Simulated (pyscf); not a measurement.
# Routes from `[F][CH]=[CH][F]`

Candidate steps break at most two bonds and form at most two. Each was searched with GFN2-xTB (tblite) first. PySCF, gas phase, ωB97X-D3(BJ)/def2-SVP geometries. MP2 and CC: frozen core, UHF for open shells. ΔMP2 is the change of the MP2 total energy from the triple- to the quadruple-zeta basis. Energies: CCSD(T)/def2-TZVPP + ΔMP2(QZVPP), kcal/mol, from the trans (E) isomer of the reactant, singlet surface. The two-bond exchange leads back to the trans isomer.

```json
[
 {"products": "HF + HC≡C–F", "type": "elimination", "ΔE‡": "89.2", "ΔE": "+35.8", "ΔG‡ 298 K": "83.5", "ΔG‡ 900 K": "81.6", "ν‡ (cm⁻¹)": "1481i"},
 {"products": "F–CH=CH–F", "type": "concerted two-bond exchange", "ΔE‡": "111.4", "ΔE": "0.0", "ΔG‡ 298 K": "107.5", "ΔG‡ 900 K": "105.8", "ν‡ (cm⁻¹)": "1121i"}
]
```

Plain bond fissions and candidates not yet searched are not listed, and one of them may be faster. Each barrier is that of the saddle found; lower ones may exist. The CCSD(T) − MP2 part came from the unnamed code, without density fitting, on the same reference.
